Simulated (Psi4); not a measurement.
**UCC3/aug-cc-pVTZ run of OH (SMILES [OH])**

Aim: the vertical doublet–quartet gap of OH at UCC3/aug-cc-pVTZ, from 2 runs. Input form: a Python script.

The calculation is run with Psi4 1.11.

1 further run of the same task is left out (set aside as unsound or not needed).

**1. Starting point**

The species is OH (2 atoms), meant as a doublet with charge 0. As SMILES, `[OH]`. The coordinates come from a PBE0-D4/def2-TZVP relaxation.

Bond lengths: O1–H2 0.973 Å.

**2. A single-point energy at UCC3/aug-cc-pVTZ**

run.py

```python
import psi4

psi4.set_memory('2200 MB')
psi4.set_num_threads(1)
psi4.set_output_file('ho.out', False)

mol = psi4.geometry("""
0 2
O
H 1 0.973071
symmetry c1
""")

psi4.set_options({
    'reference': 'uhf',
    'puream': True,
    'e_convergence': 1e-09,
    'd_convergence': 1e-08,
    'scf_type': 'pk',
    'num_frozen_docc': 1,
    'maxiter': 100,
})

energy_value = psi4.energy('cc3/aug-cc-pVTZ')
print(f'cc3/aug-cc-pVTZ energy: {energy_value:.10f} Eh')
for k, v in sorted(psi4.core.scalar_variables().items()):
    print(f'{k:45s} {v:18.10f}')
```

On the command line:

```
python run.py
```

ho.out:

```text
[...]
  Running in c1 symmetry.
[...]
  Nuclear repulsion =    4.350574300703649
[...]
  Multiplicity = 2
[...]
  Nalpha       = 5
  Nbeta        = 4
[...]
    Number of basis functions: 69
[...]
   @UHF iter   1:   -75.39738199213841   -7.48489e-01   3.34280e-03 DIIS/ADIIS
[...]
   @UHF iter  11:   -75.42151449191573   -2.58353e-11   8.80136e-09 DIIS
[...]
   @S^2 Observed:                7.571303203E-01
[...]
    Orbital Energies [Eh]
    ---------------------
    Alpha Occupied:
       1A    -20.641369     2A     -1.389189     3A     -0.682032
       4A     -0.658500     5A     -0.561604
    Alpha Virtual:
       6A      0.029803     7A      0.136305     8A      0.152845
       9A      0.162184    10A      0.183804    11A      0.262413
      12A      0.268551    13A      0.275063    14A      0.425656
      15A      0.629535    16A      0.638676    17A      0.649283
      18A      0.714500    19A      0.729188    20A      0.854131
      21A      0.874749    22A      0.881406    23A      0.927186
      24A      0.937636    25A      0.938708    26A      0.980750
[...]
  @UHF Final Energy:   -75.42151449191573
   => Energetics <=
    Nuclear Repulsion Energy =              4.3505743007036486
    One-Electron Energy =                -112.6274998822906923
    Two-Electron Energy =                  32.8554110896713212
    Total Energy =                        -75.4215144919157296
  UHF NO Occupations:
  HONO-2 :    3  A 1.9991881
  HONO-1 :    4  A 1.9978662
[...]
 Multipole Moments:
 ------------------------------------------------------------------------------------
     Multipole            Electronic (a.u.)      Nuclear  (a.u.)        Total (a.u.)
 ------------------------------------------------------------------------------------
 L = 1.  Multiply by 2.5417464519 to convert [e a0] to [Debye]
 Dipole X            :          0.0000000            0.0000000            0.0000000
 Dipole Y            :          0.0000000            0.0000000            0.0000000
 Dipole Z            :         -0.1639745            0.8578758            0.6939012
 Magnitude           :                                                    0.6939012
[...]
      * MP2 total energy                      =  -75.626325227908040
[...]
```

On the terminal:

```text
cc3/aug-cc-pVTZ energy: -75.6458387255 Eh
CC D1 DIAGNOSTIC                                    0.0000000000
CC D2 DIAGNOSTIC                                    0.0000000000
CC NEW D1 DIAGNOSTIC                                0.0000000000
CC T1 DIAGNOSTIC                                    0.0137341295
CC3 CORRELATION ENERGY                             -0.2243242336
CC3 TOTAL ENERGY                                  -75.6458387255
CURRENT CORRELATION ENERGY                         -0.2243242336
CURRENT ENERGY                                    -75.6458387255
CURRENT REFERENCE ENERGY                          -75.4215144919
DD SOLVATION ENERGY                                 0.0000000000
HF KINETIC ENERGY                                  75.3456429992
HF POTENTIAL ENERGY                              -150.7671574911
HF TOTAL ENERGY                                   -75.4215144919
HF VIRIAL RATIO                                     2.0010069792
MP2 CORRELATION ENERGY                             -0.2048107360
MP2 DOUBLES ENERGY                                 -0.2048107360
MP2 OPPOSITE-SPIN CORRELATION ENERGY               -0.1569202932
MP2 SAME-SPIN CORRELATION ENERGY                   -0.0478904428
MP2 SINGLES ENERGY                                 -0.0000000000
MP2 TOTAL ENERGY                                  -75.6263252279
NUCLEAR REPULSION ENERGY                            4.3505743007
ONE-ELECTRON ENERGY                              -112.6274998823
PCM POLARIZATION ENERGY                             0.0000000000
PE ENERGY                                           0.0000000000
SCF ITERATION ENERGY                              -75.4215144919
SCF ITERATIONS                                     11.0000000000
SCF TOTAL ENERGY                                  -75.4215144919
TWO-ELECTRON ENERGY                                32.8554110897
```

Run time: 5 min. Hardware: 1 thread of Intel Xeon at 2.50GHz (Skylake/Cascade Lake), shared host; peak memory 0.47 GiB.

**3. The quartet at the same level**

calc.py

```python
import psi4

psi4.set_memory(2200000000)
psi4.set_num_threads(1)
psi4.set_output_file('psi4.out', False)

mol = psi4.geometry("""
0 4
O      0.78589930    -0.25161703     0.40544074
H     -0.78589930     0.25161703    -0.40544074
units au
symmetry c1
no_reorient
no_com
""")

psi4.set_options({
    'reference': 'uhf',
    'puream': True,
    'e_convergence': 1e-09,
    'd_convergence': 1e-08,
    'scf_type': 'pk',
    'num_frozen_docc': 1,
    'maxiter': 100,
})

e = psi4.energy("cc3/aug-cc-pVTZ", molecule=mol)
print(f'cc3/aug-cc-pVTZ energy: {e:.10f} Eh')
for k, v in sorted(psi4.core.scalar_variables().items()):
    print(f'{k:45s} {v:18.10f}')
```

On the command line:

```
python calc.py
```

psi4.out:

```text
[...]
  Running in c1 symmetry.
[...]
  Nuclear repulsion =    4.350574249077810
[...]
  Multiplicity = 4
[...]
  Nalpha       = 6
  Nbeta        = 3
[...]
    Number of basis functions: 69
[...]
   @UHF iter   1:   -75.10678574824578   -4.57893e-01   5.40956e-03 DIIS/ADIIS
[...]
   @UHF iter  12:   -75.19506815525327   -5.54223e-12   3.79922e-09 DIIS
[...]
   @S^2 Observed:                3.759556761E+00
[...]
    Orbital Energies [Eh]
    ---------------------
    Alpha Occupied:
       1A    -20.945067     2A     -1.698930     3A     -0.942989
       4A     -0.930220     5A     -0.930220     6A     -0.197046
    Alpha Virtual:
       7A      0.066900     8A      0.097525     9A      0.097525
      10A      0.119013    11A      0.206230    12A      0.239263
      13A      0.239263    14A      0.363205    15A      0.531705
      16A      0.531705    17A      0.557333    18A      0.637102
      19A      0.637102    20A      0.743782    21A      0.743782
      22A      0.782223    23A      0.815074    24A      0.895753
      25A      0.895753    26A      0.936209    27A      0.936209
[...]
  @UHF Final Energy:   -75.19506815525327
   => Energetics <=
    Nuclear Repulsion Energy =              4.3505742490778099
    One-Electron Energy =                -110.4152164550070268
    Two-Electron Energy =                  30.8695740506759506
    Total Energy =                        -75.1950681552532672
  UHF NO Occupations:
  HONO-2 :    4  A 1.0000000
  HONO-1 :    5  A 1.0000000
[...]
 Multipole Moments:
 ------------------------------------------------------------------------------------
     Multipole            Electronic (a.u.)      Nuclear  (a.u.)        Total (a.u.)
 ------------------------------------------------------------------------------------
 L = 1.  Multiply by 2.5417464519 to convert [e a0] to [Debye]
 Dipole X            :         -4.3788766            5.5012951            1.1224185
 Dipole Y            :          1.4019607           -1.7613192           -0.3593585
 Dipole Z            :         -2.2590362            2.8380852            0.5790490
 Magnitude           :                                                    1.3131107
[...]
      * MP2 total energy                      =  -75.348842571437814
[...]
```

Standard output:

```text
cc3/aug-cc-pVTZ energy: -75.3711161041 Eh
CC D1 DIAGNOSTIC                                    0.0000000000
CC D2 DIAGNOSTIC                                    0.0000000000
CC NEW D1 DIAGNOSTIC                                0.0000000000
CC T1 DIAGNOSTIC                                    0.0207835808
CC3 CORRELATION ENERGY                             -0.1760479489
CC3 TOTAL ENERGY                                  -75.3711161041
CURRENT CORRELATION ENERGY                         -0.1760479489
CURRENT ENERGY                                    -75.3711161041
CURRENT REFERENCE ENERGY                          -75.1950681553
DD SOLVATION ENERGY                                 0.0000000000
HF KINETIC ENERGY                                  75.3936169709
HF POTENTIAL ENERGY                              -150.5886851262
HF TOTAL ENERGY                                   -75.1950681553
HF VIRIAL RATIO                                     1.9973665036
MP2 CORRELATION ENERGY                             -0.1537744162
MP2 DOUBLES ENERGY                                 -0.1537744162
MP2 OPPOSITE-SPIN CORRELATION ENERGY               -0.1143375475
MP2 SAME-SPIN CORRELATION ENERGY                   -0.0394368687
MP2 SINGLES ENERGY                                 -0.0000000000
MP2 TOTAL ENERGY                                  -75.3488425714
NUCLEAR REPULSION ENERGY                            4.3505742491
ONE-ELECTRON ENERGY                              -110.4152164550
PCM POLARIZATION ENERGY                             0.0000000000
PE ENERGY                                           0.0000000000
SCF ITERATION ENERGY                              -75.1950681553
SCF ITERATIONS                                     12.0000000000
SCF TOTAL ENERGY                                  -75.1950681553
TWO-ELECTRON ENERGY                                30.8695740507
```

Wall time 5.4 min (1 thread of Intel Xeon at 2.50GHz (Skylake/Cascade Lake), shared host); peak memory 0.5 GiB.

**4. What came out**

At UCC3/aug-cc-pVTZ, 1 core orbital frozen:

| quantity | value |
| --- | --- |
| doublet: ground-state or mean-field energy | -75.64584 Eh |
| doublet: HOMO energy (Hartree–Fock orbitals) (highest over α and β) | -13.97 eV |
| doublet: LUMO energy (Hartree–Fock orbitals) (lowest over α and β) | 0.81 eV |
| doublet: correlation energy (1 core orbital frozen) | -224.3 mEh |
| doublet: ⟨S²⟩ of the reference determinant | 0.757 |
| doublet: T1 diagnostic | 0.014 |
| quartet: ground-state or mean-field energy | -75.37112 Eh |
| quartet: HOMO energy (Hartree–Fock orbitals) (highest over α and β) | -5.36 eV |
| quartet: LUMO energy (Hartree–Fock orbitals) (lowest over α and β) | -1.89 eV |
| quartet: correlation energy (1 core orbital frozen) | -176.0 mEh |
| quartet: ⟨S²⟩ of the reference determinant | 3.760 |
| quartet: T1 diagnostic | 0.021 |
| vertical energy of the quartet above the doublet | 7.476 eV |

In words: At this shape the quartet lies 7.48 eV (172 kcal/mol) above the doublet.
